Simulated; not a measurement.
Two isomers of C3H5NO: A = `CC(O)C#N`, B = `C=C(O)C=N`.

Gas-phase electronic energies from the program, PBE0-D4/def2-TZVP geometries. CCSD(T)/CBS adds triple-zeta CCSD(T) − MP2 to the extrapolated MP2 energy (def2 sets, frozen cores). DFT in def2-TZVPP. B3LYP here is the variant with VWN-RPA as its local correlation; programs differ in this. Each species was taken in one conformer, which may not be the lowest.

(1) Which is lower in electronic energy at CCSD(T)/CBS, and by how much? (Best estimate.)

(2) Give E(B) − E(A) in kJ/mol with B2PLYP, LDA (SPW92), ωB97M-V, CCSD/def2-TZVPP, B3LYP, MP2/def2-TZVPP, CCSD(T)/def2-SVP. (Best estimate.)

(3) Does the order hold for the free energy at 298.15 K (harmonic terms from PBE0-D4)? (Estimate.)

Largest T1 diagnostic: 0.013.

## Answers

(1) The calculation gave: A, by 30.7 kJ/mol.

(2) The program gave: B2PLYP 29.8, LDA (SPW92) -20.1, ωB97M-V 28.1, CCSD/def2-TZVPP 42.2, B3LYP 16.5, MP2/def2-TZVPP 46.4, CCSD(T)/def2-SVP 40.5. The order is the other way round with LDA (SPW92).

(3) The calculation gave: Yes: G(B) − G(A) = +35.0 kJ/mol, for one conformer each.

In def2-TZVPP, CCSD(T) changes the Hartree–Fock value by −13.7 kJ/mol (the triples alone add −5.7 kJ/mol) and MP2 changes it by −3.8 kJ/mol. From BLYP to BHLYP (50 % exact exchange), in def2-TZVPP and without D4, E(B) − E(A) moves by +14.4 kJ/mol.

Wall-clock times of runs on species here (10 atoms): PBE0-D4/def2-TZVPP single point (2 runs), 3.1 to 3.4 s each; B97M-V/def2-TZVPP single point (2 runs), 12 to 13 s each; PBE0-D4/def2-TZVP relaxation (2 runs), 27 to 33 s each; PBE0-D4/def2-TZVP vibrational analysis (2 runs), 2.8 to 3 min each. They ran on 2 threads of Arm Neoverse V1 or Arm Neoverse V2. The hosts were shared, so the times are rough. The program was a development build.
